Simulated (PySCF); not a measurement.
PySCF input file for C₂H₄O, SMILES CC=O, PBE/def2-TZVPD. Geometry optimised at r2SCAN-D4/def2-TZVP.

```python
import numpy as np
from pyscf import gto, scf, dft, lo
from pyscf.data import radii
from pyscf.prop.polarizability import rks as pol

mol = gto.M(
    atom='''
    C    -0.15017029    1.16289870   -0.00000000
    C     0.39597170   -0.23099377    0.00000000
    O    -0.27491650   -1.23130199    0.00000000
    H     0.22700818    1.70074771   -0.87614049
    H     0.22700818    1.70074771    0.87614049
    H    -1.23912671    1.15619658   -0.00000000
    H     1.50963393   -0.29870564    0.00000000
    ''',
    basis='def2-TZVPD',
    charge=0,
    spin=0,
    symmetry=True,
    max_memory=1600,
    verbose=4,
)
mf = dft.RKS(mol, xc='pbe').density_fit(auxbasis='def2-universal-jkfit')
mf.grids.level = 3
mf.conv_tol = 1e-10
mf.max_cycle = 100
mf.kernel()
mf.analyze()

dm = mf.make_rdm1()
dma, dmb = (dm[0], dm[1]) if dm.ndim == 3 else (dm / 2, dm / 2)
S, Zs, sl = mol.intor('int1e_ovlp'), mol.atom_charges(), mol.aoslice_by_atom()[:, 2:]
def atom_sum(d, blocks=sl):
    return np.array([d[p0:p1].sum() for p0, p1 in blocks])
pop = {'Mulliken': (atom_sum(np.diag(dma @ S)), atom_sum(np.diag(dmb @ S)))}
for name, c in (('lowdin', lo.orth_ao(mol, 'lowdin', pre_orth_ao=None)), ('meta_lowdin', lo.orth_ao(mol, 'meta_lowdin'))):
    c = S @ c
    pop[name] = (atom_sum(np.diag(c.T @ dma @ c)), atom_sum(np.diag(c.T @ dmb @ c)))
orbo = mf.mo_coeff[:, mf.mo_occ > 0]
c = S @ lo.vec_lowdin(lo.iao.iao(mol, orbo), S)
ref = lo.iao.reference_mol(mol).aoslice_by_atom()[:, 2:]
pop['IAO'] = (atom_sum(np.diag(c.T @ dma @ c), ref), atom_sum(np.diag(c.T @ dmb @ c), ref))
for name, (a, b) in pop.items():
    print(name, 'charges', (Zs - a - b).round(4), 'spin', (a - b).round(4))
PS, RS = (dma + dmb) @ S, (dma - dmb) @ S
mayer = np.array([[(PS[a:b, c:d] * PS[c:d, a:b].T + RS[a:b, c:d] * RS[c:d, a:b].T).sum() for c, d in sl] for a, b in sl])
c = S @ lo.orth_ao(mol, 'lowdin', pre_orth_ao=None)
wa, wb = c.T @ dma @ c, c.T @ dmb @ c
wiberg = np.array([[2 * (wa[a:b, e:f]**2 + wb[a:b, e:f]**2).sum() for e, f in sl] for a, b in sl])
for i in range(mol.natm):
    for j in range(i):
        if max(mayer[i, j], wiberg[i, j]) > 0.1:
            print(f'bond order {mol.atom_symbol(j)}{j + 1}-{mol.atom_symbol(i)}{i + 1}: Mayer {mayer[i, j]:.3f}, Wiberg (Lowdin) {wiberg[i, j]:.3f}')
# multipoles about the centre of nuclear charge
Zn = np.array([gto.charge(mol.atom_pure_symbol(i)) for i in range(mol.natm)])
O = Zn @ mol.atom_coords() / Zn.sum()
R = mol.atom_coords() - O
with mol.with_common_orig(O):
    r, rr = mol.intor('int1e_r'), mol.intor('int1e_rr').reshape(3, 3, mol.nao, mol.nao)
dip = (Zs @ R - np.einsum('xij,ij->x', r, dma + dmb)) * 2.541746473
q2 = np.einsum('a,ax,ay->xy', Zs, R, R) - np.einsum('xyij,ij->xy', rr, dma + dmb)
quad = (1.5 * q2 - 0.5 * np.trace(q2) * np.eye(3)) * 1.3450342
print('dipole / D', dip.round(4), 'traceless quadrupole (Buckingham) / D A', quad.round(4))
# charges fitted to the electrostatic potential on shells of 1.4 to 2.0 van der Waals radii
rv = radii.VDW[Zn]
leb = dft.LebedevGrid.MakeAngularGrid(50)[:, :3]
pts = np.vstack([p for s in (1.4, 1.6, 1.8, 2.0) for i in range(mol.natm) for p in [mol.atom_coord(i) + s * rv[i] * leb]
                 for p in [p[(np.linalg.norm(p[:, None] - mol.atom_coords(), axis=2) >= s * rv - 1e-6).all(1)]]])
A = 1 / np.linalg.norm(pts[:, None] - mol.atom_coords(), axis=2)
V = A @ Zs - np.hstack([np.einsum('gij,ij->g', mol.intor('int1e_grids', grids=p), dma + dmb) for p in np.array_split(pts, 40)])
n = mol.natm
esp = np.linalg.solve(np.block([[A.T @ A, np.ones((n, 1))], [np.ones((1, n)), np.zeros((1, 1))]]), np.r_[A.T @ V, mol.charge])[:n]
print('ESP charges', esp.round(4))
p = pol.Polarizability(mf)
p.max_cycle_cphf = 60
try:
    alpha = p.polarizability()
except RuntimeError as err:
    print('polarisability failed:', err)
```

It prints:

```
[...]
MO #52 (A' #36), energy= 0.527309411238236 occ= 0
MO #53 (A' #37), energy= 0.541395308596026 occ= 0
MO #54 (A" #17), energy= 0.555302909102553 occ= 0
MO #55 (A" #18), energy= 0.568874691044587 occ= 0
MO #56 (A' #38), energy= 0.570895429444242 occ= 0
MO #57 (A' #39), energy= 0.592711665884952 occ= 0
MO #58 (A' #40), energy= 0.625068719380902 occ= 0
MO #59 (A' #41), energy= 0.645428543143652 occ= 0
MO #60 (A" #19), energy= 0.651983089360239 occ= 0
MO #61 (A' #42), energy= 0.652178915418691 occ= 0
MO #62 (A' #43), energy= 0.673939606467281 occ= 0
MO #63 (A' #44), energy= 0.691900481722663 occ= 0
MO #64 (A' #45), energy= 0.720676929073957 occ= 0
MO #65 (A" #20), energy= 0.814354712443923 occ= 0
MO #66 (A' #46), energy= 0.832645828912504 occ= 0
MO #67 (A" #21), energy= 0.841908808789769 occ= 0
MO #68 (A' #47), energy= 0.876563441406798 occ= 0
MO #69 (A" #22), energy= 0.898012933330237 occ= 0
MO #70 (A' #48), energy= 0.980401708925097 occ= 0
MO #71 (A' #49), energy= 1.04518778983334 occ= 0
MO #72 (A' #50), energy= 1.07263408095428 occ= 0
MO #73 (A" #23), energy= 1.07961388274716 occ= 0
MO #74 (A" #24), energy= 1.11957539857869 occ= 0
MO #75 (A' #51), energy= 1.13061790610757 occ= 0
MO #76 (A' #52), energy= 1.1831881711389 occ= 0
MO #77 (A' #53), energy= 1.26856464684259 occ= 0
MO #78 (A' #54), energy= 1.34901419401117 occ= 0
MO #79 (A" #25), energy= 1.51558886160092 occ= 0
MO #80 (A" #26), energy= 1.5433045841474 occ= 0
MO #81 (A' #55), energy= 1.63583915286065 occ= 0
MO #82 (A" #27), energy= 1.64058473271107 occ= 0
MO #83 (A' #56), energy= 1.69676195898454 occ= 0
MO #84 (A" #28), energy= 1.69762805537814 occ= 0
MO #85 (A' #57), energy= 1.71433390166675 occ= 0
MO #86 (A' #58), energy= 1.73015206139678 occ= 0
MO #87 (A' #59), energy= 1.7661243800037 occ= 0
MO #88 (A' #60), energy= 1.85161633411122 occ= 0
MO #89 (A' #61), energy= 1.87449441110494 occ= 0
MO #90 (A" #29), energy= 1.88348296209481 occ= 0
MO #91 (A" #30), energy= 1.9240331592909 occ= 0
MO #92 (A' #62), energy= 1.97428432133995 occ= 0
MO #93 (A" #31), energy= 2.06801731066172 occ= 0
MO #94 (A' #63), energy= 2.14009172332837 occ= 0
MO #95 (A' #64), energy= 2.19005962307531 occ= 0
MO #96 (A' #65), energy= 2.21319391040869 occ= 0
MO #97 (A' #66), energy= 2.30695521238206 occ= 0
MO #98 (A" #32), energy= 2.32685129804017 occ= 0
MO #99 (A" #33), energy= 2.35293601900738 occ= 0
MO #100 (A' #67), energy= 2.40183381566444 occ= 0
MO #101 (A' #68), energy= 2.45886823484375 occ= 0
MO #102 (A' #69), energy= 2.53035983646754 occ= 0
MO #103 (A" #34), energy= 2.5704486454135 occ= 0
MO #104 (A' #70), energy= 2.6090875454331 occ= 0
MO #105 (A' #71), energy= 2.66826206619156 occ= 0
MO #106 (A" #35), energy= 2.71367416346391 occ= 0
MO #107 (A' #72), energy= 2.72365650792143 occ= 0
MO #108 (A' #73), energy= 2.78743035016013 occ= 0
MO #109 (A" #36), energy= 2.89830518849398 occ= 0
MO #110 (A' #74), energy= 2.98909493479863 occ= 0
MO #111 (A" #37), energy= 3.01228213350272 occ= 0
MO #112 (A' #75), energy= 3.02546305885797 occ= 0
MO #113 (A' #76), energy= 3.05073811866752 occ= 0
MO #114 (A" #38), energy= 3.05619303931426 occ= 0
MO #115 (A" #39), energy= 3.09693817253257 occ= 0
MO #116 (A' #77), energy= 3.15820774270081 occ= 0
MO #117 (A' #78), energy= 3.21254643985504 occ= 0
MO #118 (A" #40), energy= 3.21543176231492 occ= 0
MO #119 (A' #79), energy= 3.29357759353165 occ= 0
MO #120 (A" #41), energy= 3.36104901437173 occ= 0
MO #121 (A' #80), energy= 3.36759082544862 occ= 0
MO #122 (A' #81), energy= 3.43801987438984 occ= 0
MO #123 (A" #42), energy= 3.47583381154558 occ= 0
MO #124 (A' #82), energy= 3.58748801361357 occ= 0
MO #125 (A" #43), energy= 3.72373910965505 occ= 0
MO #126 (A' #83), energy= 3.77696309111409 occ= 0
MO #127 (A" #44), energy= 3.87381427478459 occ= 0
MO #128 (A' #84), energy= 3.91557236464319 occ= 0
MO #129 (A' #85), energy= 3.96566943425485 occ= 0
MO #130 (A' #86), energy= 4.29418393666621 occ= 0
MO #131 (A" #45), energy= 4.33779210708593 occ= 0
MO #132 (A' #87), energy= 4.36452566377372 occ= 0
MO #133 (A' #88), energy= 4.40609057919701 occ= 0
MO #134 (A' #89), energy= 4.56804192021244 occ= 0
MO #135 (A' #90), energy= 4.7434842124944 occ= 0
MO #136 (A" #46), energy= 5.0613663910593 occ= 0
MO #137 (A' #91), energy= 5.07833331486597 occ= 0
MO #138 (A" #47), energy= 5.44769318572838 occ= 0
MO #139 (A' #92), energy= 5.54827891463029 occ= 0
MO #140 (A" #48), energy= 6.01569925922329 occ= 0
MO #141 (A' #93), energy= 6.26354559644638 occ= 0
MO #142 (A' #94), energy= 6.299967208012 occ= 0
MO #143 (A" #49), energy= 6.35018871309233 occ= 0
MO #144 (A' #95), energy= 6.41015778638176 occ= 0
MO #145 (A" #50), energy= 6.69231551839003 occ= 0
MO #146 (A' #96), energy= 6.84738363636781 occ= 0
MO #147 (A' #97), energy= 7.04489726605664 occ= 0
MO #148 (A' #98), energy= 22.1681076048328 occ= 0
MO #149 (A' #99), energy= 22.6408990562543 occ= 0
MO #150 (A' #100), energy= 43.6677586517658 occ= 0
 ** Mulliken pop on meta-lowdin orthogonal AOs  **
 ** Mulliken pop  **
pop of  0 C 1s            1.99984
pop of  0 C 2s            1.04490
pop of  0 C 3s            0.00282
pop of  0 C 4s            0.00198
pop of  0 C 5s            0.00036
pop of  0 C 6s            0.00019
pop of  0 C 2px           1.13896
pop of  0 C 2py           1.06507
pop of  0 C 2pz           1.12643
pop of  0 C 3px           0.00231
pop of  0 C 3py           0.00287
pop of  0 C 3pz           0.00162
pop of  0 C 4px           0.00028
pop of  0 C 4py           0.00097
pop of  0 C 4pz           0.00008
pop of  0 C 3dxy          0.00104
pop of  0 C 3dyz          0.00040
pop of  0 C 3dz^2         0.00078
pop of  0 C 3dxz          0.00079
pop of  0 C 3dx2-y2       0.00092
pop of  0 C 4dxy          0.00052
pop of  0 C 4dyz          0.00023
pop of  0 C 4dz^2         0.00050
pop of  0 C 4dxz          0.00007
pop of  0 C 4dx2-y2       0.00078
pop of  0 C 5dxy          0.00031
pop of  0 C 5dyz          0.00000
pop of  0 C 5dz^2         0.00025
pop of  0 C 5dxz          0.00008
pop of  0 C 5dx2-y2       0.00061
pop of  0 C 4f-3          0.00007
pop of  0 C 4f-2          0.00005
pop of  0 C 4f-1          0.00079
pop of  0 C 4f+0          0.00001
pop of  0 C 4f+1          0.00052
pop of  0 C 4f+2          0.00001
pop of  0 C 4f+3          0.00097
pop of  1 C 1s            1.99986
pop of  1 C 2s            0.97776
pop of  1 C 3s            0.00745
pop of  1 C 4s            0.00062
pop of  1 C 5s            0.00040
pop of  1 C 6s            0.00032
pop of  1 C 2px           1.03832
pop of  1 C 2py           0.91537
pop of  1 C 2pz           0.74695
pop of  1 C 3px           0.00630
pop of  1 C 3py           0.00960
pop of  1 C 3pz           0.00162
pop of  1 C 4px           0.00129
pop of  1 C 4py           0.00127
pop of  1 C 4pz           0.00005
pop of  1 C 3dxy          0.00262
pop of  1 C 3dyz          0.00156
pop of  1 C 3dz^2         0.00115
pop of  1 C 3dxz          0.00070
pop of  1 C 3dx2-y2       0.00484
pop of  1 C 4dxy          0.00054
pop of  1 C 4dyz          0.00034
pop of  1 C 4dz^2         0.00003
pop of  1 C 4dxz          0.00022
pop of  1 C 4dx2-y2       0.00055
pop of  1 C 5dxy          0.00031
pop of  1 C 5dyz          0.00010
pop of  1 C 5dz^2         0.00010
pop of  1 C 5dxz          0.00013
pop of  1 C 5dx2-y2       0.00111
pop of  1 C 4f-3          0.00025
pop of  1 C 4f-2          0.00006
pop of  1 C 4f-1          0.00050
pop of  1 C 4f+0          0.00031
pop of  1 C 4f+1          0.00057
pop of  1 C 4f+2          0.00003
pop of  1 C 4f+3          0.00135
pop of  2 O 1s            1.99993
pop of  2 O 2s            1.68460
pop of  2 O 3s            0.00861
pop of  2 O 4s            0.00037
pop of  2 O 5s            0.00030
pop of  2 O 6s            0.00022
pop of  2 O 2px           1.72954
pop of  2 O 2py           1.60717
pop of  2 O 2pz           1.30220
pop of  2 O 3px           0.00553
pop of  2 O 3py           0.00306
pop of  2 O 3pz           0.00105
pop of  2 O 4px           0.00028
pop of  2 O 4py           0.00047
pop of  2 O 4pz           0.00002
pop of  2 O 5px           0.00046
pop of  2 O 5py           0.00025
pop of  2 O 5pz           0.00002
pop of  2 O 3dxy          0.00650
pop of  2 O 3dyz          0.00198
pop of  2 O 3dz^2         0.00258
pop of  2 O 3dxz          0.00087
pop of  2 O 3dx2-y2       0.00281
pop of  2 O 4dxy          0.00084
pop of  2 O 4dyz          0.00003
pop of  2 O 4dz^2         0.00052
pop of  2 O 4dxz          0.00001
pop of  2 O 4dx2-y2       0.00026
pop of  2 O 5dxy          0.00012
pop of  2 O 5dyz          0.00013
pop of  2 O 5dz^2         0.00009
pop of  2 O 5dxz          0.00006
pop of  2 O 5dx2-y2       0.00038
pop of  2 O 4f-3          0.00016
pop of  2 O 4f-2          0.00010
pop of  2 O 4f-1          0.00016
pop of  2 O 4f+0          0.00003
pop of  2 O 4f+1          0.00007
pop of  2 O 4f+2          0.00002
pop of  2 O 4f+3          0.00052
pop of  3 H 1s            0.84854
pop of  3 H 2s            0.00371
pop of  3 H 3s            0.00248
pop of  3 H 2px           0.00014
pop of  3 H 2py           0.00050
pop of  3 H 2pz           0.00048
pop of  3 H 3px           0.00062
pop of  3 H 3py           0.00053
pop of  3 H 3pz           0.00023
pop of  4 H 1s            0.84854
pop of  4 H 2s            0.00371
pop of  4 H 3s            0.00248
pop of  4 H 2px           0.00014
pop of  4 H 2py           0.00050
pop of  4 H 2pz           0.00048
pop of  4 H 3px           0.00062
pop of  4 H 3py           0.00053
pop of  4 H 3pz           0.00023
pop of  5 H 1s            0.85248
pop of  5 H 2s            0.00464
pop of  5 H 3s            0.00276
pop of  5 H 2px           0.00073
pop of  5 H 2py           0.00036
pop of  5 H 2pz           0.00007
pop of  5 H 3px           0.00010
pop of  5 H 3py           0.00122
pop of  5 H 3pz           0.00048
pop of  6 H 1s            0.92296
pop of  6 H 2s            0.00554
pop of  6 H 3s            0.00306
pop of  6 H 2px           0.00093
pop of  6 H 2py           0.00143
pop of  6 H 2pz           0.00002
pop of  6 H 3px           0.00149
pop of  6 H 3py           0.00165
pop of  6 H 3pz           0.00032
 [note: PySCF takes these on meta-Lowdin orbitals]
 ** Mulliken atomic charges  **
charge of    0C =     -0.39839
charge of    1C =      0.27545
charge of    2O =     -0.36234
charge of    3H =      0.14277
charge of    4H =      0.14277
charge of    5H =      0.13716
charge of    6H =      0.06259
Dipole moment(X, Y, Z, Debye):  1.04775,  2.53551, -0.00000
Mulliken charges [-0.539   0.0521 -0.3574  0.2053  0.2053  0.1911  0.2426] spin [0. 0. 0. 0. 0. 0. 0.]
lowdin charges [-0.0662 -0.3516  0.061   0.0821  0.0821  0.08    0.1127] spin [0. 0. 0. 0. 0. 0. 0.]
meta_lowdin charges [-0.3984  0.2754 -0.3623  0.1428  0.1428  0.1372  0.0626] spin [0. 0. 0. 0. 0. 0. 0.]
IAO charges [-0.4946  0.2595 -0.3747  0.1733  0.1733  0.1705  0.0928] spin [0. 0. 0. 0. 0. 0. 0.]
bond order C1-C2: Mayer 1.012, Wiberg (Lowdin) 1.367
bond order C1-O3: Mayer 0.084, Wiberg (Lowdin) 0.416
bond order C2-O3: Mayer 1.887, Wiberg (Lowdin) 2.985
bond order C1-H4: Mayer 0.937, Wiberg (Lowdin) 0.856
bond order C2-H4: Mayer 0.039, Wiberg (Lowdin) 0.183
bond order C1-H5: Mayer 0.937, Wiberg (Lowdin) 0.856
bond order C2-H5: Mayer 0.039, Wiberg (Lowdin) 0.183
bond order H4-H5: Mayer 0.033, Wiberg (Lowdin) 0.114
bond order C1-H6: Mayer 0.974, Wiberg (Lowdin) 0.866
bond order C2-H6: Mayer 0.040, Wiberg (Lowdin) 0.175
bond order H4-H6: Mayer 0.044, Wiberg (Lowdin) 0.110
bond order H5-H6: Mayer 0.044, Wiberg (Lowdin) 0.110
bond order C1-H7: Mayer 0.047, Wiberg (Lowdin) 0.165
bond order C2-H7: Mayer 0.872, Wiberg (Lowdin) 0.791
bond order O3-H7: Mayer 0.026, Wiberg (Lowdin) 0.242
dipole / D [1.0478 2.5355 0.    ] traceless quadrupole (Buckingham) / D A [[ 1.1638 -1.4836 -0.    ]
 [-1.4836 -2.8241  0.    ]
 [-0.      0.      1.6603]]
ESP charges [-0.5069  0.5813 -0.471   0.1399  0.1399  0.1622 -0.0455]
Isotropic polarizability 32.1115135632
Polarizability anisotropy 11.9420732167
```

The run converged. The polarizabilities are in bohr³. The printed anisotropy uses only the diagonal of the tensor and leaves out the xy element (1.35 bohr³), so it is slightly below the rotation-invariant value. The plain Löwdin charges (positive O) and the Wiberg orders built on them (2.985 for C=O) are distorted by the large, diffuse basis and should not be read chemically.
